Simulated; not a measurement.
HS, SMILES `[SH+]` (charge 1, multiplicity 3).

Cartesian coordinates (Å):
SMILES: [SH+]
```xyz
2

S      0.6855     0.0000     0.0000
H     -0.6855     0.0000     0.0000
```
Charge +1, spin multiplicity 3.

Frozen-core energies in cc-pVTZ from the program at a geometry from B3LYP-D3(BJ)/def2-TZVP; the HF reference has <S^2> = 2.02 and the T1 diagnostic is 0.014.

| level | energy (Ha) |
|---|---|
| HF | -397.76787 |
| MP2 | -397.88317 |
| CCSD | -397.90815 |

Question: Estimate the energies of CCSD(T), CCSDT and CCSDT(Q), and give each level's difference from CCSDT(Q).

Answer: 
```tsv
level	energy (Ha)	difference from CCSDT(Q) (mHa)
MP2	-397.88317	30.30
CCSD	-397.90815	5.32
CCSD(T)	-397.91254	0.93
CCSDT	-397.91336	0.11
CCSDT(Q)	-397.91347	0.00
```
